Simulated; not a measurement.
Input file:

```yaml
crystal:
  periodic: [false, false, false]
  atoms:
    - {symbol: P, position_ang: [0.000000, 0.000000, 0.000000]}
    - {symbol: P, position_ang: [0.000000, 0.000000, 2.470000]}
basis:
  gaussian: {orbitals: def2-SVPD}
magnetization: {spin_polarized: false, initial_magnetization: 2}
correlation: {active_space: {ras: {orbitals: [4, 2, 32], electrons: 10, max_holes: 2, max_particles: 2}, fixed_orbitals: true}}
output: {forces: true}
```

```sh
$ dft run in.yaml --threads 1 --pin off --events-out ev --progress --plain --max-ram 2393MiB
```

Log:

```
430 factors; integrals over basis functions are off by at most 9.3e-4 eV
mean field evaluation 1: about -18533.5820 eV, gradient 5.3e0 eV
mean field evaluation 2: about -18533.6059 eV, gradient 5.3e0 eV
mean field evaluation 4: about -18533.8282 eV, gradient 6.0e-1 eV
mean field evaluation 8: about -18533.8313 eV, gradient 7.8e-2 eV
mean field evaluation 16: about -18533.8313 eV, gradient 3.6e-5 eV
mean field evaluation 32: about -18534.4845 eV, gradient 5.8e-4 eV
mean field evaluation 64: about -18534.5610 eV, gradient 1.4e-6 eV
mean field evaluation 96: about -18533.7288 eV, gradient 4.1e0 eV
mean field evaluation 128: about -18533.8313 eV, gradient 1.4e-3 eV
mean field -18534.56102353 eV, -681.1325544380 hartree, gradient 1.8e-6 eV, S^2 2.000000; 8 other end points of the search recorded, 0 dependent functions left out
reference -18534.56102353 eV, -681.1325544380 hartree; 16, 14 occupied and 32, 34 virtual orbitals, 430 factors
state -18540.78836652 eV, -681.3614050720 hartree
the calculation of the forces begins
Total energy: -18540.78836652 eV, -681.3614050720 hartree
Atom 0 at     0.000000     0.000000     0.000000 Å, force     0.000000    -0.000000     3.747813 eV/Å
Atom 1 at     0.000000     0.000000     2.470000 Å, force    -0.000000     0.000000    -3.747813 eV/Å
Dipole moment:     0.000000    -0.000000     0.000000 e Å
```

Natural occupations: 1.9703 1.9568 1.9305 1.8446 1.0103 0.9741 0.1464 0.0547 0.0123 0.0117 0.0116 0.0111 0.0088 0.0087 0.0066 0.0055 0.0053 0.0052 0.0050 0.0035 0.0034 0.0032 0.0028 0.0025.

Forces (eV/Å):
```
P    0.000  0.000  3.748
P    0.000  0.000 -3.748
```

Ran on 1 thread of Arm Neoverse V1, shared host: 5.5 s wall, 0.19 GiB peak host memory.
